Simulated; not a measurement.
Wavefunction ladder for C₆H₁₂ (`C=CCC(C)C`)

Cartesian coordinates in Å:
```
C 1.918 1.043 -1.367
C 1.070 0.048 -1.147
C 0.889 -0.646 0.162
C -0.502 -0.471 0.793
C -1.607 -1.044 -0.083
C -0.778 0.983 1.144
H 2.558 1.425 -0.577
H 2.009 1.509 -2.342
H 0.453 -0.301 -1.972
H 1.068 -1.719 0.023
H 1.647 -0.286 0.866
H -0.487 -1.047 1.727
H -1.716 -0.475 -1.010
H -1.409 -2.086 -0.349
H -2.569 -1.009 0.434
H -0.794 1.605 0.245
H -0.008 1.384 1.809
H -1.744 1.088 1.644
```

Total charge 0; spin multiplicity 1. The structure was optimised at the PBE0-D4/def2-TZVP level. It is one conformer, not always the lowest. Frozen core, restricted reference. CBS rows extrapolate triple and quadruple zeta; past MP2 they add the triple-zeta difference.

```tsv
basis	HF (Eh)	MP2 corr.	CCSD corr.	(T)	CCSD(T) total
def2-TZVPP	-234.26319	?	-1.09768	?	?
def2-QZVPP	-234.27412	?	–	–	–
CBS(def2)	-234.27563	-1.14615	?	as TZ	?
```

**Question.** Fill in the withheld values. (Best estimate.)

**Answer.** The program gave: def2-TZVPP MP2 corr.: -1.03467; def2-TZVPP (T): -0.04552; def2-TZVPP CCSD(T) total: -235.40639; def2-QZVPP MP2 corr.: -1.09871; CBS(def2) CCSD corr.: -1.20916; CBS(def2) CCSD(T) total: -235.53031.

Wall times of runs on this molecule (18 atoms): PBE0-D4/def2-TZVPP single point, 3.7 s; MP2/def2-QZVPP single point, 6.5 s; PBE0-D4/def2-TZVP relaxation, 11 s; CCSD(T)/def2-TZVPP single point, 12 s. They ran on one NVIDIA H100 GPU, with 2 threads of AMD EPYC 7R13. The hosts and some GPUs were shared, and the program was a development build.
